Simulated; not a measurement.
The input, for the program:

```yaml
crystal:
  periodic: [false, false, false]
  atoms:
    - {symbol: P, position_ang: [0.009408, 0.005091, -0.070480]}
    - {symbol: H, position_ang: [1.033107, -0.003375, 0.752093]}
    - {symbol: H, position_ang: [-0.711084, 0.997262, 0.731838]}
    - {symbol: H, position_ang: [-0.611121, -1.150324, 0.681901]}
basis:
  gaussian: {orbitals: aug-cc-pVDZ}
total_charge: -1
magnetization: {spin_polarized: false, initial_magnetization: 1}
correlation: {method: ccsd_t, electrons: outside_noble_gas}
```

```sh
$ dft run in.yaml --threads 1 --pin off --events-out ev --progress --plain --max-ram 2393MiB
```

Log:

```
530 factors; integrals over basis functions are off by at most 9.1e-4 eV
mean field evaluation 1: about -9316.2512 eV, gradient 1.8e1 eV
mean field evaluation 2: about -9316.2518 eV, gradient 1.8e1 eV
mean field evaluation 4: about -9317.9170 eV, gradient 1.5e0 eV
mean field evaluation 8: about -9317.9404 eV, gradient 7.6e-4 eV
mean field evaluation 16: about -9317.9395 eV, gradient 9.3e-2 eV
mean field evaluation 32: about -9317.9388 eV, gradient 1.5e-1 eV
mean field evaluation 64: about -9316.9674 eV, gradient 9.0e-1 eV
mean field evaluation 96: about -9316.9587 eV, gradient 5.2e-2 eV
a density is far from that of the atoms, so the factors are made again for it
537 factors; integrals over basis functions are off by at most 9.1e-4 eV
mean field evaluation 128: about -9317.9402 eV, gradient 9.2e-2 eV
mean field evaluation 160: about -9317.7989 eV, gradient 4.2e0 eV
mean field evaluation 192: about -9316.9682 eV, gradient 6.3e-2 eV
mean field evaluation 224: about -9316.9526 eV, gradient 7.5e-1 eV
mean field -9317.94036789 eV, -342.4279925932 hartree, gradient 1.6e-6 eV, S^2 0.750000; 10 other end points of the search recorded, 0 dependent functions left out
mean field evaluation 256: about -9317.3534 eV, gradient 2.8e0 eV
determinant -9317.94036789 eV, -342.4279925932 hartree, with singles and doubles -9322.85766762 eV, -342.6087000253 hartree
determinant -9316.97585161 eV, -342.3925472735 hartree, with singles and doubles -9321.78633841 eV, -342.5693294028 hartree
5 core orbitals not correlated: weight in the atoms' cores, before any rotation towards them, 1.000 or more for the frozen orbitals, at most 0.000 for the correlated occupied ones
reference -9317.94036789 eV, -342.4279925932 hartree; 5, 4 occupied and 44, 45 virtual orbitals, 537 factors
second order -4.09862780 eV of doubles, -0.00218547 eV of singles
cycle   1  -4.89869592 eV  change   -1.1e-1 eV  update   3.1e-2
cycle   2  -4.91052620 eV  change   -1.2e-2 eV  update   1.3e-2
cycle   3  -4.91396351 eV  change   -3.4e-3 eV  update   4.8e-3
cycle   4  -4.91503889 eV  change   -1.1e-3 eV  update   1.8e-3
cycle   5  -4.91493736 eV  change    1.0e-4 eV  update   8.2e-4
cycle   6  -4.91504711 eV  change   -1.1e-4 eV  update   4.5e-4
cycle   7  -4.91503812 eV  change    9.0e-6 eV  update   1.6e-4
cycle   8  -4.91501375 eV  change    2.4e-5 eV  update   5.4e-5
cycle   9  -4.91501249 eV  change    1.3e-6 eV  update   2.4e-5
cycle  10  -4.91501339 eV  change   -8.9e-7 eV  update   1.2e-5
cycle  11  -4.91501420 eV  change   -8.1e-7 eV  update   6.0e-6
perturbative correction -0.15796987 eV, -0.0058052855 hartree
Total energy: -9323.01335195 eV, -342.6144213189 hartree
```

For the same geometry and basis UCCSDT(Q) lies 31.8 meV lower.

Ran on 1 thread of Arm Neoverse V2, shared host: 3.7 s wall, 0.15 GiB peak host memory.
